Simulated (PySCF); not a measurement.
Ranking problems on computed properties.

Each SMILES stands for a single optimised conformer of the isolated species, non-relativistic unless stated. Electronic properties by PySCF.

The conformers computed, where there is a choice (atom-mapped SMILES and torsion angles):
- `[CH3:1][CH:2]([CH3:3])[CH2:4][CH2:5][S@@:6]([CH3:7])=[O:8]`: C1–C2–C4–C5 66°, C2–C4–C5–S6 172°, C4–C5–S6–C7 -174°
- `[CH3:1][CH2:2][n:3]1[cH:4][p:5][c:6]([C:7]([CH3:8])=[O:9])[cH:10]1`: C1–C2–N3–C4 88°, P5–C6–C7–C8 3°
- `[N:1]#[C:2][C@@:3]1([CH:4]([F:5])[F:6])[CH:7]=[N:8]1`: C2–C3–C4–F5 180°
- `[CH2:1]=[CH:2][CH2:3][OH:4]`: C1–C2–C3–O4 133°, H–O4–C3–C2 -58°
- `[CH3:1][O:2][C:3]1[CH:4]=[C:5]([F:6])[O:7][CH2:8]1`: C1–O2–C3–C4 0°

The conformers of `C[C@]12CC[C@H](CC1)O2`, `CC[P@@+]1(C)CC=C([SiH3])C1` and `CC[C@@]12CCC[C@@H]1O2` aren't listed.

Question: Rank by HOMO energy, lowest first (PBE0/pcSseg-1 at GFN2-xTB geometries).
A. `CCn1cpc(C(C)=O)c1`
B. `N#C[C@@]1(C(F)F)C=N1`
C. `C[C@]12CC[C@H](CC1)O2`
D. `CC(C)CC[S@@](C)=O`
E. `CC(C)=O`
F. `CC[P@@+]1(C)CC=C([SiH3])C1`

Answer: F (-11.45 eV), B (-8.88 eV), C (-7.42 eV), E (-7.22 eV), A (-6.72 eV), D (-6.54 eV).

Question: Rank by smallest rotational constant, lowest first (GFN2-xTB).
A. `CC(C)CC[S@@](C)=O`
B. `N#C[C@@]1(C(F)F)C=N1`
C. `C=CCO`
D. `O([C]1COC(F)=C1)C` [radical]
E. `c1c(C(=O)C)pcn1CC`
F. `[C]1=CCC=CC1` [radical]
G. `CC(C)=O`

Answer: E (0.581 GHz), A (0.647 GHz), D (1.054 GHz), B (1.354 GHz), F (2.726 GHz), C (4.137 GHz), G (4.972 GHz).

Question: Rank by HOMO–LUMO gap, lowest first (PBE0/pcSseg-1 at GFN2-xTB geometries).
A. `CC[C@@]12CCC[C@@H]1O2`
B. `CC(C)=O`
C. `C=CCO`
D. `CC(C)CC[S@@](C)=O`
E. `CCn1cpc(C(C)=O)c1`
F. `C[C@]12CC[C@H](CC1)O2`

Answer: E (5.55 eV), B (6.95 eV), D (7.44 eV), C (7.69 eV), F (8.69 eV), A (8.82 eV).

Question: By how much do the two ends of that ranking differ?

Answer: By 3.27 eV, between `CC[C@@]12CCC[C@@H]1O2` and `CCn1cpc(C(C)=O)c1`.

Question: Rank by dipole moment, lowest first (PBE0/pcSseg-1 at GFN2-xTB geometries).
A. `CC(C)=O`
B. `C(O)C=C`
C. `CC(C)CC[S@@](C)=O`
D. `CCn1cpc(C(C)=O)c1`

Answer: B (1.55 D), A (2.99 D), C (3.63 D), D (4.71 D).

Question: Give the two extremes of that set in atomic units.

Answer: `C=CCO`: 0.61 au; `CCn1cpc(C(C)=O)c1`: 1.85 au.

Cost: 10 timed runs behind this (inputs of 10 to 25 atoms) took 5.6 s to 2.9 min of wall time each (median 34 s), on one thread of various Arm Neoverse and Intel Xeon processors (where recorded). Some hosts were shared with other jobs.
